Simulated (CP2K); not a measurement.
# GFN2-xTB run of C5H7 (SMILES C=[C]/C=C/C)

What is the energy change on altering one bond length of C5H7 at GFN2-xTB? 

Program for the calculation: CP2K 2026.2.

4 further runs of the same task are left out: 2 that didn't finish, 2 set aside as unsound or not needed.

## Step 1: The system as given

The species is C5H7 (12 atoms), meant as a doublet with charge 0. SMILES: `C=[C]/C=C/C`. The coordinates come from a GFN2-xTB relaxation. This is one conformer, not always the lowest.

Bond lengths: C1–C2 1.289 Å, C2–C3 1.343 Å, C3–C4 1.380 Å, C4–C5 1.484 Å, C1–H6 1.084 Å, C1–H7 1.083 Å, C3–H8 1.086 Å, C4–H9 1.080 Å, C5–H10 1.094 Å, C5–H11 1.088 Å, C5–H12 1.093 Å. Some angles: C1–C2–C3 178.8°, C2–C3–C4 125.2°, C3–C4–C5 123.3°, C2–C1–H6 122.4°, C2–C1–H7 122.6°, C2–C3–H8 116.7°, C4–C3–H8 118.1°, C3–C4–H9 119.3°, C5–C4–H9 117.4°, C4–C5–H10 110.7°.

## Step 2: Energy and gradient at GFN2-xTB

Contents of gas.inp:

```
&GLOBAL
  PROJECT gas
  RUN_TYPE ENERGY_FORCE
  PRINT_LEVEL MEDIUM
&END GLOBAL

&FORCE_EVAL
  METHOD Quickstep
  &DFT
    MULTIPLICITY 2
    UKS T
    &QS
      METHOD XTB
      EPS_DEFAULT 1.0E-10
      &XTB
        GFN_TYPE TBLITE
        &TBLITE
          METHOD GFN2
        &END TBLITE
        CHECK_ATOMIC_CHARGES F
      &END XTB
    &END QS
    &POISSON
      PERIODIC NONE
      POISSON_SOLVER ANALYTIC
    &END POISSON
    &SCF
      SCF_GUESS ATOMIC
      EPS_SCF 1.0E-07
      MAX_SCF 150
      ADDED_MOS 4
      &DIAGONALIZATION
        ALGORITHM STANDARD
      &END DIAGONALIZATION
      &MIXING
        METHOD DIRECT_P_MIXING
        ALPHA 0.4
      &END MIXING
      &SMEAR ON
        METHOD FERMI_DIRAC
        ELECTRONIC_TEMPERATURE [K] 300
      &END SMEAR
    &END SCF
    &PRINT
      &MOMENTS
        PERIODIC F
        REFERENCE COM
        MAX_MOMENT 1
      &END MOMENTS
      &MO ON
        ENERGIES T
        OCCUPATION_NUMBERS T
        NDIGITS 6
        &EACH
          QS_SCF 0
        &END EACH
        ADD_LAST NUMERIC
      &END MO
      &HIRSHFELD OFF
      &END HIRSHFELD
    &END PRINT
  &END DFT
  &SUBSYS
    &CELL
      ABC 15.9 12.7 14.5
      PERIODIC NONE
    &END CELL
    &COORD
      UNIT bohr
      C     -4.3768325     1.2572348     2.7360589
      C     -2.5912869     0.2831944     1.3961486
      C     -0.7215730    -0.7653202     0.0376244
      C      1.5105904     0.4153618    -0.6125547
      C      3.5250573    -0.8235426    -2.1191578
      H     -4.4308786     1.0967026     4.7768119
      H     -5.9389557     2.2911229     1.9098328
      H     -1.0157089    -2.6939558    -0.5991377
      H      1.8417460     2.3321677     0.0029480
      H      5.2640778    -0.9900086    -1.0152554
      H      2.9516199    -2.7040091    -2.7240969
      H      3.9821443     0.3010523    -3.7892410
    &END COORD
    &TOPOLOGY
      &CENTER_COORDINATES
      &END CENTER_COORDINATES
    &END TOPOLOGY
  &END SUBSYS
  &PRINT
    &FORCES ON
    &END FORCES
  &END PRINT
&END FORCE_EVAL
```

Launch:

```bash
OMP_NUM_THREADS=1 cp2k.psmp -i gas.inp -o gas.out
```

Standard output:

```text
CP2K| version string:                                       CP2K version 2026.2
[...]
 GLOBAL| Method name                                                        CP2K
[...]
 GLOBAL| Run type                                                   ENERGY_FORCE
[...]
                             - Atoms:                                         12
[...]
                             - Spherical basis functions:                     27
[...]
 Number of electrons:                                                         14
[...]
  *** SCF run converged in    16 steps ***
[...]
  Fermi energy:                                                -0.29683779757343
[...]
 TB_DIPOLE| Moment [Debye]          0.19080943      -0.16250907      -0.14647154
 TB_DIPOLE| Derivative [a.u.]       0.00000000       0.00000000       0.00000000
[...]
 ENERGY| Total FORCE_EVAL ( QS ) energy [hartree]            -14.149078402316379
 FORCES| Atomic forces [hartree/bohr]
 FORCES|   Atom     x               y               z               |f|
 FORCES|      1 -1.67323939E-03  8.74188482E-04  1.12581208E-03   2.19804195E-03
 FORCES|      2  1.60571428E-03 -9.58135850E-04 -8.64444981E-04   2.06000189E-03
 FORCES|      3 -1.68383405E-03 -2.86626918E-04  4.53725903E-04   1.76729151E-03
 FORCES|      4  3.87076904E-04  6.51804698E-04  6.04749783E-05   7.60483476E-04
 FORCES|      5  1.13599266E-03 -3.96939383E-04 -6.38830898E-04   1.36240416E-03
 FORCES|      6  9.00306366E-05 -3.41543690E-05 -2.37652475E-04   2.56419062E-04
 FORCES|      7  3.88657008E-04 -1.76352376E-04 -8.73316702E-05   4.35638900E-04
 FORCES|      8  5.85742921E-05  9.65106754E-05 -2.40111560E-05   1.15420075E-04
 FORCES|      9  7.90572766E-05  1.98552686E-04  9.73649846E-05   2.34847104E-04
 FORCES|     10 -3.82206636E-04 -8.40051042E-06 -1.83984388E-04   4.24267293E-04
 FORCES|     11  1.86937799E-04  3.22955556E-04  1.15480300E-04   3.90617116E-04
 FORCES|     12 -1.92760782E-04 -2.83402691E-04  1.83397319E-04   3.88726614E-04
 FORCES| Sum    -1.20780122E-16 -4.15412062E-16 -1.73743398E-17
[...]
```

Wall time 0.48 s (1 thread of Arm Neoverse N1, shared host); peak memory 0.14 GiB.

## Step 3: The distorted shape

Contents of qs.inp:

```
&GLOBAL
  PROJECT qs
  RUN_TYPE ENERGY_FORCE
  PRINT_LEVEL MEDIUM
&END

&FORCE_EVAL
  METHOD Quickstep
  &DFT
    CHARGE 0
    MULTIPLICITY 2
    UKS T
    &QS
      METHOD XTB
      EPS_DEFAULT 1.0E-10
      &XTB
        GFN_TYPE TBLITE
        &TBLITE
          METHOD GFN2
        &END
        CHECK_ATOMIC_CHARGES F
      &END
    &END
    ! isolated system
    &POISSON
      PERIODIC NONE
      POISSON_SOLVER ANALYTIC
    &END
    ! SCF settings
    &SCF
      SCF_GUESS ATOMIC
      EPS_SCF 1.0E-07
      MAX_SCF 150
      ADDED_MOS 4
      &DIAGONALIZATION
        ALGORITHM STANDARD
      &END
      &MIXING
        METHOD DIRECT_P_MIXING
        ALPHA 0.4
      &END
      &SMEAR ON
        METHOD FERMI_DIRAC
        ELECTRONIC_TEMPERATURE [K] 300
      &END
    &END
    ! extra output
    &PRINT
      &MOMENTS
        PERIODIC F
        REFERENCE COM
        MAX_MOMENT 1
      &END
      &MO ON
        ENERGIES T
        OCCUPATION_NUMBERS T
        NDIGITS 6
        &EACH
          QS_SCF 0
        &END
        ADD_LAST NUMERIC
      &END
      &HIRSHFELD OFF
      &END
    &END
  &END
  &SUBSYS
    ! box in angstrom
    &CELL
      ABC [angstrom] 15.9 12.7 15.4
      PERIODIC NONE
    &END
    &COORD
      UNIT bohr
      C     -4.8339024     0.1326833     4.4060779
      C     -3.0483569    -0.8413571     3.0661676
      C     -1.1786430    -1.8898716     1.7076435
      C      1.0535204    -0.7091896     1.0574643
      C      3.0679874    -1.9480941    -0.4491388
      H     -4.8879486    -0.0278489     6.4468309
      H     -6.3960256     1.1665714     3.5798518
      H     -1.4727788    -3.8185072     1.0708813
      H      1.3846760     1.2076163     1.6729670
      H      4.8070078    -2.1145601     0.6547636
      H      2.4945500    -3.8285606    -1.0540779
      H      3.9821443     0.3010523    -3.7892410
    &END
    &TOPOLOGY
      &CENTER_COORDINATES
      &END
    &END
  &END
  &PRINT
    &FORCES ON
    &END
  &END
&END
```

Launch:

```bash
OMP_NUM_THREADS=1 cp2k.psmp qs.inp > qs.out
```

Standard output:

```text
CP2K| version string:                                       CP2K version 2026.2
[...]
 GLOBAL| Method name                                                        CP2K
[...]
 GLOBAL| Run type                                                   ENERGY_FORCE
[...]
                             - Atoms:                                         12
[...]
                             - Spherical basis functions:                     27
[...]
 Number of electrons:                                                         14
[...]
  *** SCF run converged in    22 steps ***
[...]
  Fermi energy:                                                -0.32620940955450
[...]
 TB_DIPOLE| Moment [Debye]         -1.61156310      -0.32887703       1.85404778
 TB_DIPOLE| Derivative [a.u.]       0.00000000       0.00000000       0.00000000
[...]
 ENERGY| Total FORCE_EVAL ( QS ) energy [hartree]            -14.041789525712325
 FORCES| Atomic forces [hartree/bohr]
 FORCES|   Atom     x               y               z               |f|
 FORCES|      1 -4.25805018E-05 -9.68448164E-05  2.53362252E-03   2.53583026E-03
 FORCES|      2  1.30507648E-02 -5.73075810E-03 -1.07368142E-02   1.78449777E-02
 FORCES|      3 -3.97707205E-02 -9.52825051E-05  3.23928569E-03   3.99025345E-02
 FORCES|      4  7.02907594E-02 -1.48545954E-02 -4.06775990E-02   8.25597778E-02
 FORCES|      5 -4.81719781E-02  9.77420934E-03  5.96042596E-02   7.72576365E-02
 FORCES|      6  1.03445424E-03  9.09324145E-04 -1.33064250E-03   1.91509149E-03
 FORCES|      7  1.67824178E-03 -2.30349870E-03 -4.27990830E-04   2.88197465E-03
 FORCES|      8 -2.09814970E-04  2.82297872E-05 -1.49104347E-05   2.12229978E-04
 FORCES|      9  2.22385565E-03 -1.18802627E-03  4.03541189E-03   4.75830742E-03
 FORCES|     10  3.27551424E-03  1.87637038E-02 -2.22883356E-02   2.93185177E-02
 FORCES|     11  3.98583418E-04  4.33697699E-03 -7.71783475E-03   8.86189660E-03
 FORCES|     12 -3.75707941E-03 -9.54343835E-03  1.37815476E-02   1.71791710E-02
 FORCES| Sum     4.90059382E-17  1.23165367E-16  9.36750677E-17
[...]
```

It took 0.51 s on 1 thread of Arm Neoverse N1, shared host; peak memory 0.14 GiB.

## Step 4: Summary of results

At GFN2-xTB:

| quantity | value |
| --- | --- |
| first shape: total energy | -14.14908 Eh |
| first shape: dipole moment (from atomic charges alone) | 0.29 D |
| first shape: HOMO energy (highest over α and β) | -8.40 eV |
| first shape: LUMO energy (lowest over α and β) | -7.75 eV |
| first shape: largest force on an atom | 0.113 eV/Å |
| distorted shape: total energy | -14.04179 Eh |
| distorted shape: dipole moment (from atomic charges alone) | 2.48 D |
| distorted shape: HOMO energy (highest over α and β) | -9.45 eV |
| distorted shape: LUMO energy (lowest over α and β) | -8.30 eV |
| distorted shape: largest force on an atom | 4.245 eV/Å |
| energy change with the C5–H12 bond stretched from 1.093 to 2.185 Å | 2.919 eV |

**Reading.** With the C5–H12 bond stretched from 1.093 to 2.185 Å the energy rises by 2.92 eV (282 kJ/mol). The dipole (first shape) comes from point charges on the atoms alone, without atomic dipoles, so it is partial. The dipole (distorted shape) comes from point charges on the atoms alone, without atomic dipoles, so it is partial.
